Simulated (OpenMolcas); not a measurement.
# One shape, several levels: SiH (SMILES [SiH])

Aim: a comparison of 6 runs (ROHF/cc-pVDZ, UHF/cc-pVDZ, UM06-2X/cc-pVDZ, UPBE/cc-pVDZ, USVWN5/cc-pVDZ, ROMP2/cc-pVDZ) of SiH. 

Program for the calculation: OpenMolcas 26.06.

**1. The system as given**

SiH: 2 atoms, total charge 0, spin state doublet. As SMILES, `[SiH]`. The Si1–H2 distance was set to 2.681 Å, away from the relaxed value.

**2. A single-point energy at ROHF/cc-pVDZ (run 1)**

File mol.xyz:

```xyz
2

Si     0.000000     0.000000    -1.156360
H      0.000000     0.000000     1.524140
```

File step1.inp:

```
>>> EXPORT MOLCAS_PRINT=2

&gateway
  baslib=$CurrDir
  coord=mol.xyz
  basis=cc-pVDZ
  group=NoSym

&seward

&scf
  uhf
  spin=2
  prorbitals=1 1

&rasscf
  fileorb=$Project.UnaOrb
  spin=2
  nactel=1 0 0
  inactive=7
  ras2=1
  outorbitals=Canonical
  orblisting=Nothing
```

The basis set cc-pVDZ is read from a file made from the Basis Set Exchange's data (not shown).

Run with:

```console
$ export MOLCAS_MEM=1860
$ pymolcas step1.inp > step1.log
```

Output:

```text
--- Start Module: gateway ---
[...]
--- Stop Module: gateway /rc=_RC_ALL_IS_WELL_ ---
[...]
      Basis functions           23
[...]
--- Start Module: scf ---
[...]
       Convergence after  20 Iterations
[...]
::    Total SCF energy                               -289.3558790991
[...]
      Total spin, S                                     0.8448628503
[...]
--- Stop Module: scf /rc=_RC_ALL_IS_WELL_ ---
--- Start Module: rasscf ---
[...]
      Number of active orbitals                  1
[...]
      Spin quantum number                      0.5
[...]
      Active orbitals                            1
[...]
      Number of CSFs                             1
[...]
      Number of root(s) required                 1
[...]
      Convergence after 11 iterations
[...]
      printout of CI-coefficients larger than  0.05 for root  1
      energy=    -289.315334
      conf/sym  1     Coeff  Weight
             1  u   1.00000 1.00000
      Natural orbitals and occupation numbers for root  1
      sym 1:   1.000000
      ************************************************************************************************************************
      *                                                    Final results                                                     *
[...]
::    RASSCF root number  1 Total energy:   -289.31533397
[...]
      Total electronic charge=   15.000000
      Total            charge=   -0.000000
[...]
      Dipole Moment (debye):
      Origin of the operator (angstrom)=    0.0000    0.0000   -1.0632
                   X= -4.1005E-14               Y=  9.2911E-13               Z= -3.5037E+00           Total=  3.5037E+00
      Quadrupole Moment (debye*angstrom):
[...]
--- Stop Module: rasscf /rc=_RC_ALL_IS_WELL_ ---
[...]
```

Run time: 2.7 s. Hardware: 1 thread of Arm Neoverse V1, shared host; peak memory 0.37 GiB.

**3. A single-point energy at UHF/cc-pVDZ (run 2)**

mol.xyz is that of step 2.

File calc.inp:

```
>>> EXPORT MOLCAS_PRINT=2

&GATEWAY
 BasLib=$CurrDir
 Coord=mol.xyz
 Basis=cc-pVDZ
 Group=NoSym

&SEWARD

&SCF
 UHF
 Spin=2
 Thresholds=1e-10 1e-07 1e-07 1e-05
 PrOrbitals=1 1
```

The basis set cc-pVDZ is read from a file made from the Basis Set Exchange's data (not shown).

Run with:

```console
$ export MOLCAS_MEM=1860
$ pymolcas calc.inp > calc.log
```

Output:

```text
--- Start Module: gateway ---
[...]
--- Stop Module: gateway /rc=_RC_ALL_IS_WELL_ ---
--- Start Module: seward ---
[...]
      Basis functions           23
--- Stop Module: seward /rc=_RC_ALL_IS_WELL_ ---
--- Start Module: scf ---
[...]
       Convergence after  22 Iterations
[...]
::    Total SCF energy                               -289.3558790991
[...]
      Total spin, S                                     0.8448646753
[...]
      Total electronic charge=   15.000000
      Total            charge=   -0.000000
[...]
      Dipole Moment (debye):
      Origin of the operator (angstrom)=    0.0000    0.0000   -1.0632
                   X= -4.6253E-16               Y=  3.9880E-16               Z= -5.8164E-01           Total=  5.8164E-01
      Quadrupole Moment (debye*angstrom):
[...]
--- Stop Module: scf /rc=_RC_ALL_IS_WELL_ ---
[...]
```

It took 2 s on 1 thread of Arm Neoverse V1, shared host; peak memory 0.37 GiB.

**4. A single-point energy at UM06-2X/cc-pVDZ (run 3)**

mol.xyz is that of step 3.

File calc.input:

```
&GATEWAY
BASLIB
$CurrDir
COORD
mol.xyz
BASIS
cc-pVDZ
GROUP
NoSym
&SEWARD
GRIDINPUT
Grid=UltraFine
End of Grid
&SCF
UHF
SPIN
2
KSDFT
M062X
THRESHOLDS
1e-10 1e-07 1e-07 1e-05
PRORBITALS
1 1
```

The basis set cc-pVDZ is read from a file made from the Basis Set Exchange's data (not shown).

Run with:

```console
$ export MOLCAS_MEM=1860
$ pymolcas calc.input > calc.log
```

Output:

```text
--- Start Module: gateway ---
[...]
--- Stop Module: gateway /rc=_RC_ALL_IS_WELL_ ---
--- Start Module: seward ---
[...]
      Basis functions           23
--- Stop Module: seward /rc=_RC_ALL_IS_WELL_ ---
--- Start Module: scf ---
[...]
       Convergence after 156 Iterations
[...]
::    Total KS-DFT energy                            -289.8638470113
[...]
      Total spin, S                                     0.6920560752
[...]
      Total electronic charge=   15.000000
      Total            charge=   -0.000000
[...]
      Dipole Moment (debye):
      Origin of the operator (angstrom)=    0.0000    0.0000   -1.0632
                   X=  9.7924E-11               Y=  6.3451E-11               Z= -1.7654E+00           Total=  1.7654E+00
      Quadrupole Moment (debye*angstrom):
[...]
--- Stop Module: scf /rc=_RC_ALL_IS_WELL_ ---
[...]
```

Run time: 51 s. Hardware: 1 thread of Arm Neoverse V1, shared host; peak memory 0.37 GiB.

Runs 4 to 5 aren't shown in full; the table further down has their settings and results.

**5. The energy at ROMP2/cc-pVDZ (run 6)**

mol.xyz is that of step 4.

File calc.inp:

```
* HSi ROMP2

&GATEWAY
 BasLib
 $CurrDir
 Coord
 mol.xyz
 Basis
 cc-pVDZ
 Group
 NoSym

&SEWARD

&SCF
 UHF
 Spin
 2
 Thresholds
 1e-10 1e-07 1e-07 1e-05
 PrOrbitals
 1 1

&RASSCF
 FileOrb
 $Project.UnaOrb
 Spin
 2
 Nactel
 1 0 0
 Inactive
 7
 Ras2
 1
 OutOrbitals
 Canonical
 OrbListing
 Nothing

&CASPT2
 IPEA
 0.0
 Frozen
 5
```

The basis set cc-pVDZ is read from a file made from the Basis Set Exchange's data (not shown).

Run with:

```console
$ export MOLCAS_MEM=1860
$ pymolcas calc.inp > calc.log
```

Output:

```text
--- Start Module: gateway ---
[...]
--- Stop Module: gateway /rc=_RC_ALL_IS_WELL_ ---
[...]
      Basis functions           23
[...]
       Convergence after  22 Iterations
[...]
::    Total SCF energy                               -289.3558790991
[...]
      Total spin, S                                     0.8448646753
[...]
--- Start Module: rasscf ---
[...]
      Number of active orbitals                  1
[...]
      Spin quantum number                      0.5
[...]
      Active orbitals                            1
[...]
      Number of CSFs                             1
[...]
      Number of root(s) required                 1
[...]
      Convergence after 11 iterations
[...]
      printout of CI-coefficients larger than  0.05 for root  1
      energy=    -289.315334
      conf/sym  1     Coeff  Weight
             1  u   1.00000 1.00000
      Natural orbitals and occupation numbers for root  1
      sym 1:   1.000000
      ************************************************************************************************************************
      *                                                    Final results                                                     *
[...]
::    RASSCF root number  1 Total energy:   -289.31533397
[...]
      Total electronic charge=   15.000000
      Total            charge=   -0.000000
[...]
      Dipole Moment (debye):
      Origin of the operator (angstrom)=    0.0000    0.0000   -1.0632
                   X=  6.4801E-13               Y= -5.4961E-13               Z= -3.5037E+00           Total=  3.5037E+00
      Quadrupole Moment (debye*angstrom):
[...]
--- Stop Module: rasscf /rc=_RC_ALL_IS_WELL_ ---
--- Start Module: caspt2 ---
[...]
 ###    WARNING: User changed nr of frozen orbitals.                         ###
 ###############################################################################
[...]
      E2 (Variational):          -0.0795986914
      Total energy:            -289.3949326568
[...]
      Reference weight:           0.93595
[...]
::    CASPT2 Root  1     Total energy:   -289.39493266
[...]
--- Stop Module: caspt2 /rc=_RC_ALL_IS_WELL_ ---
[...]
```

It took 2.8 s on 1 thread of Arm Neoverse V1, shared host; peak memory 0.37 GiB.

**6. All runs side by side**

```csv
run,level,SCF convergence threshold,integration grid,frozen core orbitals,energy (Eh),dipole moment (D),wall time
1,ROHF/cc-pVDZ,–,–,–,-289.315334,3.50,2.7 s
2,UHF/cc-pVDZ,1e-10,–,–,-289.355879,0.58,2 s
3,UM06-2X/cc-pVDZ,1e-10,UltraFine,–,-289.863847,1.77,51 s
4,UPBE/cc-pVDZ,1e-10,UltraFine,–,-289.746076,2.07,5.7 s
5,USVWN5/cc-pVDZ,1e-10,UltraFine,–,-288.719445,2.05,3.9 s
6,ROMP2/cc-pVDZ,1e-10,–,5,-289.394933,–,2.8 s
```

**7. What came out**

```
           quantity          value
run 6: total energy  -289.39493 Eh
```

Among the runs that give it from their own density at one geometry, the dipole moment runs from 0.58 D (UHF/cc-pVDZ) to 3.50 D (ROHF/cc-pVDZ). Totals of different functionals can't be ranked against each other. Spin contamination of the reference: run 2 ⟨S²⟩ = 1.56, run 3 ⟨S²⟩ = 1.17, run 4 ⟨S²⟩ = 0.94. Values this far off mean a mixture of spin states, so those rows aren't the state named. All runs together took 68 s, the longest 51 s.
